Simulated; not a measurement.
Input:

Input:
```yaml
crystal:
  periodic: [false, false, false]
  atoms:
    - {symbol: C, position_ang: [0.00294306, 1.39046446, 0.00403829]}
    - {symbol: C, position_ang: [1.20564233, 0.69266801, 0.00734657]}
    - {symbol: C, position_ang: [1.20269927, -0.69779645, 0.00330827]}
    - {symbol: C, position_ang: [-0.00294306, -1.39046446, -0.00403829]}
    - {symbol: C, position_ang: [-1.20564233, -0.69266801, -0.00734657]}
    - {symbol: C, position_ang: [-1.20269927, 0.69779645, -0.00330827]}
    - {symbol: H, position_ang: [0.00523441, 2.47302785, 0.00718236]}
    - {symbol: H, position_ang: [2.14431017, 1.23195330, 0.01306633]}
    - {symbol: H, position_ang: [2.13907575, -1.24107455, 0.00588397]}
    - {symbol: H, position_ang: [-0.00523441, -2.47302785, -0.00718236]}
    - {symbol: H, position_ang: [-2.14431017, -1.23195330, -0.01306633]}
    - {symbol: H, position_ang: [-2.13907575, 1.24107455, -0.00588397]}
basis:
  gaussian:
    orbitals: def2-TZVPD
hamiltonian:
  xc: {name: PBE-QIDH}
magnetization: {spin_polarized: false}
correlation: {electrons: outside_noble_gas}
```

Question: Which total energy does the run end on?

Answer: -232.00187 Eh (PBE-QIDH/def2-TZVPD). The basis has 276 functions. The run takes around 50 core-seconds (rough).
